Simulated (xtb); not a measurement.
# GFN1-xTB run of C4H6O (SMILES OCC1C=C1)

What is the energy change on altering one bond length of C4H6O at GFN1-xTB? 

The results are computed with xtb 6.7.1.

4 further runs of the same task are left out: 4 set aside as unsound or not needed.

### Step 1. The structure to begin with

C4H6O: 11 atoms, total charge 0, spin state singlet. SMILES: `OCC1C=C1`. Geometry: relaxed at GFN2-xTB. This is one conformer, not always the lowest.

Bond lengths: O1–C2 1.414 Å, C2–C3 1.515 Å, C3–C4 1.498 Å, C3–C5 1.501 Å, C4–C5 1.299 Å, O1–H6 0.963 Å, C2–H7 1.102 Å, C2–H8 1.101 Å, C3–H9 1.086 Å, C4–H10 1.062 Å, C5–H11 1.061 Å. Some angles: O1–C2–C3 108.5°, C2–C3–C4 120.7°, C2–C3–C5 120.6°, C4–C3–C5 51.3°, C3–C4–C5 64.4°, C3–C5–C4 64.3°, O1–C2–H7 110.0°, O1–C2–H8 110.6°, C3–C2–H7 109.8°, C3–C2–H8 109.6°.

### Step 2. Energy and gradient at GFN1-xTB

File input.xyz:

```xyz
11

O      0.01415     1.54774     1.27724
C     -0.66269     0.54696     0.54241
C      0.22636     0.10596    -0.60195
C      0.13819    -1.28697    -1.14729
C      1.18787    -1.03257    -0.42630
H     -0.54945     1.84563     1.99843
H     -1.60984     0.94636     0.14579
H     -0.89322    -0.31644     1.18473
H      0.49306     0.92861    -1.25963
H     -0.44654    -1.95124    -1.73402
H      2.10212    -1.33404     0.02059
```

Started as:

```
xtb --grad --gfn 1 --json --parallel 1 -- input.xyz > run.log
```

Standard output:

```text
* xtb version 6.7.1
[...]
          :  # basis functions                  32          :
[...]
          :  # electrons                        28          :
[...]
          :  Hamiltonian                  GFN1-xTB          :
[...]
          :  net charge                          0          :
          :  unpaired electrons                  0          :
[...]
   *** convergence criteria satisfied after 9 iterations ***
[...]
         ::                     SUMMARY                     ::
         :::::::::::::::::::::::::::::::::::::::::::::::::::::
         :: total energy             -16.282553367774 Eh    ::
         :: gradient norm              0.011705498114 Eh/a0 ::
         :: HOMO-LUMO gap              4.917851967407 eV    ::
         ::.................................................::
         :: SCC energy               -16.496376452101 Eh    ::
         :: -> electrostatic           0.045897127353 Eh    ::
         :: repulsion energy           0.216950123121 Eh    ::
         :: dispersion energy         -0.003127038793 Eh    ::
         :: halogen bond corr.         0.000000000000 Eh    ::
         :: add. restraining           0.000000000000 Eh    ::
         :: total charge               0.000000000000 e     ::
         :::::::::::::::::::::::::::::::::::::::::::::::::::::
[...]
        14        2.0000           -0.4255248             -11.5791 (HOMO)
        15                         -0.2447970              -6.6613 (LUMO)
[...]
     #   Z sym  total        # sym  WBO       # sym  WBO       # sym  WBO
 ---------------------------------------------------------------------------
     1   8 O    1.898 --     2 C    0.954     6 H    0.885
     2   6 C    3.924 --     3 C    0.993     8 H    0.974     7 H    0.972
                             1 O    0.954
     3   6 C    3.916 --     2 C    0.993     9 H    0.973     4 C    0.952
                             5 C    0.950
     4   6 C    3.959 --     5 C    1.986    10 H    0.973     3 C    0.952
     5   6 C    3.957 --     4 C    1.986    11 H    0.973     3 C    0.950
     6   1 H    0.899 --     1 O    0.885
     7   1 H    1.016 --     2 C    0.972
     8   1 H    1.018 --     2 C    0.974
     9   1 H    1.009 --     3 C    0.973
    10   1 H    0.999 --     4 C    0.973
    11   1 H    0.998 --     5 C    0.973
[...]
          | TOTAL ENERGY              -16.282553367774 Eh   |
          | GRADIENT NORM               0.011705498114 Eh/α |
          | HOMO-LUMO GAP               4.917851967407 eV   |
           -------------------------------------------------
[...]
```

Standard error:

```text
normal termination of xtb
```

Wall time 0.026 s (1 thread of Intel Xeon 6975P-C (Granite Rapids), shared host).

### Step 3. The distorted shape at the same level

File .CHRG:

```
0
```

File .UHF:

```
0
```

File mol.xyz:

```xyz
11

O     -0.07037000     1.59241300     1.38539300
C     -0.74721000     0.59163300     0.65056300
C      0.14184000     0.15063300    -0.49379700
C      0.05367000    -1.24229700    -1.03913700
C      1.10335000    -0.98789700    -0.31814700
H     -0.54945000     1.84563000     1.99843000
H     -1.69436000     0.99103300     0.25394300
H     -0.97774000    -0.27176700     1.29288300
H      0.40854000     0.97328300    -1.15147700
H     -0.53106000    -1.90656700    -1.62586700
H      2.01760000    -1.28936700     0.12874300
```

Started as:

```
xtb mol.xyz --grad --gfn1 --json > xtb.out
```

Standard output, cut to the lines that bear on the results:

```text
* xtb version 6.7.1
[...]
[WARNING] Please study the warnings concerning your input carefully
-1- prog_main_parseArguments: The use of '--gfn1' is discouraged, please use '--gfn 1' next time
########################################################################
[...]
          :  # basis functions                  32          :
[...]
          :  # electrons                        28          :
[...]
          :  Hamiltonian                  GFN1-xTB          :
[...]
          :  net charge                          0          :
          :  unpaired electrons                  0          :
[...]
   *** convergence criteria satisfied after 10 iterations ***
[...]
         ::                     SUMMARY                     ::
         :::::::::::::::::::::::::::::::::::::::::::::::::::::
         :: total energy             -16.255522983585 Eh    ::
         :: gradient norm              0.330877900914 Eh/a0 ::
         :: HOMO-LUMO gap              4.916071650897 eV    ::
         ::.................................................::
         :: SCC energy               -16.516481772394 Eh    ::
         :: -> electrostatic           0.044215304845 Eh    ::
         :: repulsion energy           0.264098659484 Eh    ::
         :: dispersion energy         -0.003139870675 Eh    ::
         :: halogen bond corr.         0.000000000000 Eh    ::
         :: add. restraining           0.000000000000 Eh    ::
         :: total charge               0.000000000000 e     ::
         :::::::::::::::::::::::::::::::::::::::::::::::::::::
[...]
        14        2.0000           -0.4259046             -11.5895 (HOMO)
        15                         -0.2452423              -6.6734 (LUMO)
[...]
          | TOTAL ENERGY              -16.255522983585 Eh   |
          | GRADIENT NORM               0.330877900914 Eh/α |
          | HOMO-LUMO GAP               4.916071650897 eV   |
           -------------------------------------------------
[...]
```

Standard error:

```text
normal termination of xtb
```

Run time: 0.025 s. Hardware: 1 thread of Intel Xeon 6975P-C (Granite Rapids), shared host.

### Step 4. Outcome

At GFN1-xTB:

| quantity | value |
| --- | --- |
| first shape: total energy | -16.28255 Eh |
| first shape: dipole moment | 2.31 D |
| first shape: HOMO energy | -11.58 eV |
| first shape: LUMO energy | -6.66 eV |
| first shape: HOMO–LUMO gap | 4.92 eV |
| first shape: dispersion energy | -8.21 kJ/mol |
| first shape: largest force on an atom | 0.263 eV/Å |
| distorted shape: total energy | -16.25552 Eh |
| distorted shape: dipole moment | 2.21 D |
| distorted shape: HOMO energy | -11.59 eV |
| distorted shape: LUMO energy | -6.67 eV |
| distorted shape: HOMO–LUMO gap | 4.92 eV |
| distorted shape: dispersion energy | -8.24 kJ/mol |
| distorted shape: largest force on an atom | 12.154 eV/Å |
| energy change with the O1–H6 bond shortened from 0.963 to 0.818 Å | 0.736 eV |

What this shows: With the O1–H6 bond shortened from 0.963 to 0.818 Å the energy rises by 0.74 eV (71.0 kJ/mol). The first shape isn't relaxed at this level, so the change isn't measured from a minimum. The largest force (first shape) is 0.26 eV/Å: the shape isn't a stationary point for this species at this level.
